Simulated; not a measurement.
```yaml
crystal:
  periodic: [false, false, false]
  atoms:
    - {symbol: C, position_ang: [0.154791, 0.861275, 0.157545]}
    - {symbol: N, position_ang: [-0.449752, -0.523601, 0.136616]}
    - {symbol: C, position_ang: [-0.588598, -1.450968, -0.248262]}
    - {symbol: S, position_ang: [-0.146431, -3.085678, 0.184632]}
    - {symbol: H, position_ang: [0.825918, 1.116232, 0.584081]}
    - {symbol: H, position_ang: [-0.600374, 1.663087, 0.409673]}
    - {symbol: H, position_ang: [0.385082, 1.229368, -0.934651]}
basis:
  gaussian: {orbitals: pcseg-2, final_grid: {core_spheres: 5, valence_spheres: 4, degree: 11}}
hamiltonian: {xc: {name: r2SCANh}, dispersion: d3bj}
```

```sh
$ dft run in.yaml --threads 2 --pin off --events-out ev --progress --plain --max-ram 22528MiB --backend cpu
```

Shortened log:

```
Warning: the engine holds no damping parameters fitted to this dispersion correction and functional, so the run takes those fitted to r2scanh beside the three-body term, which d3bj leaves out (hamiltonian.dispersion, under Limitations)
Functional definition: r2SCANh
878 factors; their error is unknown
mean field evaluation 1: about -14431.7492 eV, gradient 6.5e1 eV
mean field evaluation 2: about -14419.3923 eV, gradient 9.2e1 eV
mean field evaluation 4: about -14440.4021 eV, gradient 7.0e0 eV
mean field evaluation 8: about -14440.5091 eV, gradient 5.3e-2 eV
mean field evaluation 16: about -14440.4984 eV, gradient 6.4e-4 eV
mean field -14440.49838514 eV, -530.6785275327 hartree, gradient 3.9e-5 eV, S^2 0.000000; 0 other end points of the search recorded, 0 dependent functions left out
reference -14440.49839385 eV, -530.6785278525 hartree; 19, 19 occupied and 147, 147 virtual orbitals, 878 factors
Total energy: -14440.53483547 eV, -530.6798670574 hartree
```

Run time 2.5 s (2 threads of an AMD EPYC 7R13 on a shared host); peak host memory 0.34 GiB.
